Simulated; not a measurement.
in.yaml

```yaml
crystal:
  periodic: [false, false, false]
  atoms:
    - {symbol: Ge, position_ang: [0.185062, 0.000000, 1.669075]}
    - {symbol: B, position_ang: [-0.212971, 0.000000, -0.252953]}
    - {symbol: H, position_ang: [0.027909, 0.000000, -1.416122]}
basis:
  gaussian: {orbitals: aug-cc-pVDZ}
magnetization: {spin_polarized: false}
correlation: {method: ccsd, electrons: outside_noble_gas, diis_vectors: 2}
scf: {lower_state_search: off}
```

```sh
$ dft run in.yaml --threads 1 --pin off --events-out ev --progress --plain --max-ram 2393MiB
```

Output:

```
these checks for a lower state are left out or cut short: stability, starts, cluster_reference, orbital_swaps, neighbouring_geometries, increment
723 factors; integrals over basis functions are off by at most 1.1e-3 eV
mean field evaluation 1: about -57155.9225 eV, gradient 1.1e1 eV
mean field evaluation 2: about -57155.9395 eV, gradient 1.1e1 eV
mean field evaluation 4: about -57156.7081 eV, gradient 1.8e0 eV
mean field evaluation 8: about -57156.7391 eV, gradient 2.7e-1 eV
mean field evaluation 16: about -57156.7419 eV, gradient 3.1e-3 eV
mean field -57156.74186872 eV, -2100.4715214442 hartree, gradient 6.1e-6 eV, S^2 0.000000; 0 other end points of the search recorded, 0 dependent functions left out
15 core orbitals not correlated: weight in the atoms' cores, before any rotation towards them, 1.000 or more for the frozen orbitals, at most 0.000 for the correlated occupied ones
reference -57156.74186872 eV, -2100.4715214442 hartree; 4, 4 occupied and 49, 49 virtual orbitals, 723 factors
second order -3.89796858 eV of doubles, -0.00000000 eV of singles
cycle   1  -4.50083216 eV  change   -6.0e-1 eV  update   8.4e-2
cycle   2  -4.78927283 eV  change   -2.9e-1 eV  update   3.7e-2
cycle   3  -4.83539397 eV  change   -4.6e-2 eV  update   1.7e-2
cycle   4  -4.84273878 eV  change   -7.3e-3 eV  update   9.1e-3
cycle   5  -4.84570509 eV  change   -3.0e-3 eV  update   6.7e-3
cycle   6  -4.84593570 eV  change   -2.3e-4 eV  update   4.6e-3
cycle   7  -4.84470689 eV  change    1.2e-3 eV  update   3.3e-3
cycle   8  -4.84463451 eV  change    7.2e-5 eV  update   1.7e-3
cycle   9  -4.84384508 eV  change    7.9e-4 eV  update   1.1e-3
cycle  10  -4.84363720 eV  change    2.1e-4 eV  update   6.9e-4
cycle  11  -4.84341003 eV  change    2.3e-4 eV  update   4.7e-4
cycle  12  -4.84331485 eV  change    9.5e-5 eV  update   3.7e-4
cycle  13  -4.84320731 eV  change    1.1e-4 eV  update   2.4e-4
cycle  14  -4.84318912 eV  change    1.8e-5 eV  update   1.9e-4
cycle  15  -4.84314749 eV  change    4.2e-5 eV  update   1.5e-4
cycle  16  -4.84314504 eV  change    2.5e-6 eV  update   1.1e-4
cycle  17  -4.84312140 eV  change    2.4e-5 eV  update   7.8e-5
cycle  18  -4.84311983 eV  change    1.6e-6 eV  update   6.0e-5
cycle  19  -4.84310587 eV  change    1.4e-5 eV  update   4.4e-5
cycle  20  -4.84309954 eV  change    6.3e-6 eV  update   3.4e-5
cycle  21  -4.84308393 eV  change    1.6e-5 eV  update   2.4e-5
cycle  22  -4.84308866 eV  change   -4.7e-6 eV  update   8.1e-6
Total energy: -57161.58495738 eV, -2100.6495016698 hartree
Checks for a lower state left out: stability, starts, cluster_reference, orbital_swaps, neighbouring_geometries, increment
```

Ran on 1 thread of Intel Xeon Platinum 8259CL, shared host: 1.8 s wall, 0.2 GiB peak host memory.
